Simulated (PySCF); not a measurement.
Compound: C₄H₅NO.
InChI=1S/C4H5NO/c5-4-1-2-6-3-4/h1-3H,5H2

Torsions of this conformer, `[NH2:1][c:2]1[cH:3][cH:4][o:5][cH:6]1`: H–N1–C2–C3 -161°, H–N1–C2–C3 -30°.

The closed-shell ground state was solved at several levels (PySCF, density fitting, gas phase, non-relativistic). Isolated species at its GFN2-xTB geometry, gas phase.

| level | basis functions | total energy (Eh) | HOMO (eV) | LUMO (eV) | gap (eV) | dipole (D) |
| --- | --- | --- | --- | --- | --- | --- |
| B3LYP/pcJ-1 | 212 | -285.3854 | -5.49 | 0.40 | 5.89 | 1.95 |
| PBE0/pcSseg-1 | 127 | -285.0184 | -5.72 | 0.62 | 6.34 | 1.91 |

(1) Estimate the row for CAM-B3LYP/def2-SVPD, a basis of 163 functions; the other rows only guide the guess.

(2) Over all these levels, which gives the widest orbital gap and which the narrowest?

(3) How far do the dipole and the HOMO energy spread over the levels?

Answers

(1) Total energy -285.0497 Eh, HOMO -7.10 eV, LUMO 1.37 eV, gap 8.47 eV, dipole 1.82 D.

(2) CAM-B3LYP/def2-SVPD (range-separated hybrid) has the widest, 8.47 eV, and B3LYP/pcJ-1 (global hybrid, 20 % exact exchange) the narrowest, 5.89 eV. Functional and basis both differ between the two, so the spread mixes both effects.

(3) The dipole runs from 1.82 to 1.95 D (mean 1.89 D) and the HOMO from -7.10 to -5.49 eV.

Wall times with 11 atoms in the input: PBE0/pcSseg-1 NMR shielding, 13 s; TDDFT CAM-B3LYP/def2-SVPD, 18 s; B3LYP/pcJ-1 indirect spin-spin coupling, 23 s. They ran on one thread of Intel Xeon Platinum 8375C. The times give a sense of scale, and aren't a controlled comparison. The hosts were shared with other jobs.
